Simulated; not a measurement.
**Molecular dynamics of C$_{2}$O$_{2}$**

The input (input.yaml):

```yaml
crystal:
  periodic: [false, false, false]
  atoms:
    - { symbol: O, position_ang: [0.567779, -0.205984, 1.966765] }
    - { symbol: C, position_ang: [0.748312, 0.913216, 2.00716] }
    - { symbol: C, position_ang: [-0.160014, 0.037831, -2.041709] }
    - { symbol: O, position_ang: [0.591237, -0.590809, -1.433187] }
basis:
  gaussian: { orbitals: "6-31G*" }
hamiltonian:
  xc: lda
md:
  timestep: 2.0
  n_steps: 166
  ensemble: nve
  temperature: 300.0
  initial_velocities: maxwell_boltzmann
  seed: 824996
```

Launched with:

```bash
$ dft run input.yaml --threads 1 --pin off --max-ram 2048MiB --backend cpu --events-out ev --progress --plain --runs-dir out
```

It goes on from the last frame of an earlier run, with new velocities.

Output, in part (one step line in 3, the closing report, with atoms numbered from 0):

```
md step     0: t =     0.00 fs  T =   300.0 K  F+E_penalty+E_count = -6117.70406611 eV  E_kin = 0.077556 eV  conserved = -6117.62651011 eV  (24 SCF iters)
md step     3: t =     6.00 fs  T =   288.6 K  F+E_penalty+E_count = -6117.70115846 eV  E_kin = 0.074596 eV  conserved = -6117.62656220 eV  (27 SCF iters)
md step     6: t =    12.00 fs  T =   245.7 K  F+E_penalty+E_count = -6117.68821223 eV  E_kin = 0.063510 eV  conserved = -6117.62470251 eV  (27 SCF iters)
md step     9: t =    18.00 fs  T =   203.0 K  F+E_penalty+E_count = -6117.67544172 eV  E_kin = 0.052476 eV  conserved = -6117.62296567 eV  (28 SCF iters)
md step    12: t =    24.00 fs  T =   232.8 K  F+E_penalty+E_count = -6117.68459129 eV  E_kin = 0.060180 eV  conserved = -6117.62441150 eV  (27 SCF iters)
md step    15: t =    30.00 fs  T =   274.9 K  F+E_penalty+E_count = -6117.69753206 eV  E_kin = 0.071075 eV  conserved = -6117.62645685 eV  (28 SCF iters)
md step    18: t =    36.00 fs  T =   271.5 K  F+E_penalty+E_count = -6117.69686948 eV  E_kin = 0.070190 eV  conserved = -6117.62667970 eV  (27 SCF iters)
md step    21: t =    42.00 fs  T =   233.7 K  F+E_penalty+E_count = -6117.68527181 eV  E_kin = 0.060426 eV  conserved = -6117.62484576 eV  (27 SCF iters)
md step    24: t =    48.00 fs  T =   191.9 K  F+E_penalty+E_count = -6117.67255912 eV  E_kin = 0.049614 eV  conserved = -6117.62294514 eV  (28 SCF iters)
md step    27: t =    54.00 fs  T =   222.5 K  F+E_penalty+E_count = -6117.68176685 eV  E_kin = 0.057525 eV  conserved = -6117.62424209 eV  (27 SCF iters)
md step    30: t =    60.00 fs  T =   268.7 K  F+E_penalty+E_count = -6117.69583134 eV  E_kin = 0.069465 eV  conserved = -6117.62636634 eV  (28 SCF iters)
md step    33: t =    66.00 fs  T =   270.9 K  F+E_penalty+E_count = -6117.69683763 eV  E_kin = 0.070040 eV  conserved = -6117.62679789 eV  (27 SCF iters)
md step    36: t =    72.00 fs  T =   236.7 K  F+E_penalty+E_count = -6117.68620580 eV  E_kin = 0.061189 eV  conserved = -6117.62501721 eV  (25 SCF iters)
md step    39: t =    78.00 fs  T =   193.1 K  F+E_penalty+E_count = -6117.67286919 eV  E_kin = 0.049924 eV  conserved = -6117.62294505 eV  (27 SCF iters)
md step    42: t =    84.00 fs  T =   222.0 K  F+E_penalty+E_count = -6117.68146329 eV  E_kin = 0.057402 eV  conserved = -6117.62406108 eV  (27 SCF iters)
md step    45: t =    90.00 fs  T =   270.1 K  F+E_penalty+E_count = -6117.69607718 eV  E_kin = 0.069827 eV  conserved = -6117.62625053 eV  (28 SCF iters)
md step    48: t =    96.00 fs  T =   276.6 K  F+E_penalty+E_count = -6117.69842339 eV  E_kin = 0.071517 eV  conserved = -6117.62690666 eV  (28 SCF iters)
md step    51: t =   102.00 fs  T =   245.1 K  F+E_penalty+E_count = -6117.68855672 eV  E_kin = 0.063355 eV  conserved = -6117.62520194 eV  (28 SCF iters)
md step    54: t =   108.00 fs  T =   198.6 K  F+E_penalty+E_count = -6117.67430428 eV  E_kin = 0.051339 eV  conserved = -6117.62296489 eV  (28 SCF iters)
md step    57: t =   114.00 fs  T =   224.4 K  F+E_penalty+E_count = -6117.68188433 eV  E_kin = 0.058004 eV  conserved = -6117.62388077 eV  (27 SCF iters)
md step    60: t =   120.00 fs  T =   272.8 K  F+E_penalty+E_count = -6117.69662944 eV  E_kin = 0.070513 eV  conserved = -6117.62611670 eV  (28 SCF iters)
md step    63: t =   126.00 fs  T =   282.9 K  F+E_penalty+E_count = -6117.70013646 eV  E_kin = 0.073135 eV  conserved = -6117.62700141 eV  (28 SCF iters)
md step    66: t =   132.00 fs  T =   253.4 K  F+E_penalty+E_count = -6117.69089911 eV  E_kin = 0.065509 eV  conserved = -6117.62538999 eV  (28 SCF iters)
md step    69: t =   138.00 fs  T =   203.6 K  F+E_penalty+E_count = -6117.67563939 eV  E_kin = 0.052638 eV  conserved = -6117.62300090 eV  (28 SCF iters)
md step    72: t =   144.00 fs  T =   225.4 K  F+E_penalty+E_count = -6117.68196977 eV  E_kin = 0.058260 eV  conserved = -6117.62370944 eV  (27 SCF iters)
md step    75: t =   150.00 fs  T =   273.0 K  F+E_penalty+E_count = -6117.69654302 eV  E_kin = 0.070568 eV  conserved = -6117.62597498 eV  (28 SCF iters)
md step    78: t =   156.00 fs  T =   286.3 K  F+E_penalty+E_count = -6117.70109340 eV  E_kin = 0.074014 eV  conserved = -6117.62707978 eV  (28 SCF iters)
md step    81: t =   162.00 fs  T =   258.3 K  F+E_penalty+E_count = -6117.69235564 eV  E_kin = 0.066787 eV  conserved = -6117.62556841 eV  (28 SCF iters)
md step    84: t =   168.00 fs  T =   205.5 K  F+E_penalty+E_count = -6117.67616598 eV  E_kin = 0.053118 eV  conserved = -6117.62304820 eV  (28 SCF iters)
md step    87: t =   174.00 fs  T =   223.0 K  F+E_penalty+E_count = -6117.68119877 eV  E_kin = 0.057642 eV  conserved = -6117.62355697 eV  (27 SCF iters)
md step    90: t =   180.00 fs  T =   269.2 K  F+E_penalty+E_count = -6117.69543300 eV  E_kin = 0.069595 eV  conserved = -6117.62583754 eV  (28 SCF iters)
md step    93: t =   186.00 fs  T =   285.7 K  F+E_penalty+E_count = -6117.70098888 eV  E_kin = 0.073848 eV  conserved = -6117.62714068 eV  (27 SCF iters)
md step    96: t =   192.00 fs  T =   259.1 K  F+E_penalty+E_count = -6117.69269746 eV  E_kin = 0.066970 eV  conserved = -6117.62572758 eV  (28 SCF iters)
md step    99: t =   198.00 fs  T =   203.9 K  F+E_penalty+E_count = -6117.67581748 eV  E_kin = 0.052718 eV  conserved = -6117.62309997 eV  (28 SCF iters)
md step   102: t =   204.00 fs  T =   217.7 K  F+E_penalty+E_count = -6117.67971871 eV  E_kin = 0.056293 eV  conserved = -6117.62342605 eV  (27 SCF iters)
md step   105: t =   210.00 fs  T =   262.7 K  F+E_penalty+E_count = -6117.69362791 eV  E_kin = 0.067918 eV  conserved = -6117.62570967 eV  (28 SCF iters)
md step   108: t =   216.00 fs  T =   282.7 K  F+E_penalty+E_count = -6117.70025643 eV  E_kin = 0.073072 eV  conserved = -6117.62718488 eV  (27 SCF iters)
md step   111: t =   222.00 fs  T =   257.7 K  F+E_penalty+E_count = -6117.69249194 eV  E_kin = 0.066628 eV  conserved = -6117.62586406 eV  (25 SCF iters)
md step   114: t =   228.00 fs  T =   201.6 K  F+E_penalty+E_count = -6117.67528415 eV  E_kin = 0.052130 eV  conserved = -6117.62315407 eV  (28 SCF iters)
md step   117: t =   234.00 fs  T =   213.1 K  F+E_penalty+E_count = -6117.67840218 eV  E_kin = 0.055082 eV  conserved = -6117.62332010 eV  (27 SCF iters)
md step   120: t =   240.00 fs  T =   257.4 K  F+E_penalty+E_count = -6117.69214897 eV  E_kin = 0.066552 eV  conserved = -6117.62559722 eV  (27 SCF iters)
md step   123: t =   246.00 fs  T =   281.5 K  F+E_penalty+E_count = -6117.69998975 eV  E_kin = 0.072779 eV  conserved = -6117.62721098 eV  (27 SCF iters)
md step   126: t =   252.00 fs  T =   259.2 K  F+E_penalty+E_count = -6117.69297959 eV  E_kin = 0.067005 eV  conserved = -6117.62597470 eV  (28 SCF iters)
md step   129: t =   258.00 fs  T =   203.7 K  F+E_penalty+E_count = -6117.67587575 eV  E_kin = 0.052655 eV  conserved = -6117.62322093 eV  (28 SCF iters)
md step   132: t =   264.00 fs  T =   214.6 K  F+E_penalty+E_count = -6117.67877219 eV  E_kin = 0.055481 eV  conserved = -6117.62329123 eV  (27 SCF iters)
md step   135: t =   270.00 fs  T =   259.7 K  F+E_penalty+E_count = -6117.69269400 eV  E_kin = 0.067138 eV  conserved = -6117.62555563 eV  (28 SCF iters)
md step   138: t =   276.00 fs  T =   289.2 K  F+E_penalty+E_count = -6117.70201341 eV  E_kin = 0.074753 eV  conserved = -6117.62726065 eV  (27 SCF iters)
md step   141: t =   282.00 fs  T =   271.4 K  F+E_penalty+E_count = -6117.69626201 eV  E_kin = 0.070163 eV  conserved = -6117.62609892 eV  (27 SCF iters)
md step   144: t =   288.00 fs  T =   219.1 K  F+E_penalty+E_count = -6117.67991615 eV  E_kin = 0.056630 eV  conserved = -6117.62328657 eV  (28 SCF iters)
md step   147: t =   294.00 fs  T =   232.9 K  F+E_penalty+E_count = -6117.68341602 eV  E_kin = 0.060197 eV  conserved = -6117.62321909 eV  (27 SCF iters)
md step   150: t =   300.00 fs  T =   281.3 K  F+E_penalty+E_count = -6117.69817860 eV  E_kin = 0.072721 eV  conserved = -6117.62545806 eV  (28 SCF iters)
md step   153: t =   306.00 fs  T =   319.0 K  F+E_penalty+E_count = -6117.70972263 eV  E_kin = 0.082456 eV  conserved = -6117.62726704 eV  (28 SCF iters)
md step   156: t =   312.00 fs  T =   310.3 K  F+E_penalty+E_count = -6117.70639457 eV  E_kin = 0.080225 eV  conserved = -6117.62616931 eV  (28 SCF iters)
md step   159: t =   318.00 fs  T =   265.5 K  F+E_penalty+E_count = -6117.69197811 eV  E_kin = 0.068625 eV  conserved = -6117.62335327 eV  (28 SCF iters)
md step   162: t =   324.00 fs  T =   289.1 K  F+E_penalty+E_count = -6117.69792490 eV  E_kin = 0.074749 eV  conserved = -6117.62317543 eV  (27 SCF iters)
md step   165: t =   330.00 fs  T =   347.6 K  F+E_penalty+E_count = -6117.71524622 eV  E_kin = 0.089857 eV  conserved = -6117.62538956 eV  (28 SCF iters)
md step   166: t =   332.00 fs  T =   302.9 K  F+E_penalty+E_count = -6117.70152181 eV  E_kin = 0.078314 eV  conserved = -6117.62320790 eV  (25 SCF iters)
Total energy: -6117.70153521 eV, -224.8213846919 hartree
Atom 0 at     0.680722     1.012314     1.830435 Å, force    -0.057453    -0.520608     0.082681 eV/Å
Atom 1 at     0.551930    -0.110199     2.025442 Å, force     0.043987     0.520647    -0.148609 eV/Å
Atom 2 at    -0.095439    -0.067340    -1.437079 Å, force     1.530217    -2.021552    -0.667283 eV/Å
Atom 3 at     0.577247    -0.961839    -1.764497 Å, force    -1.516751     2.021512     0.733210 eV/Å
Dipole moment:     0.018077     0.019490    -0.011057 e Å
```

The run went to its last step. The conserved energy stayed within 0.97 meV per atom of its start (net change 0.83 meV per atom), so the integration is sound. A run of 0.33 ps of so small a system gives no equilibrium averages.

The same pairs are bonded in the first frame and the last. Pairs count as bonded within 1.25 times the sum of covalent radii (0.12 Å more for H–H).

Last frame:

```xyz
4
Properties=species:S:1:pos:R:3
O 0.681 1.012 1.830
C 0.552 -0.110 2.025
C -0.095 -0.067 -1.437
O 0.577 -0.962 -1.764
```

Time of the run: 2.8 min on 1 CPU thread of a shared host.
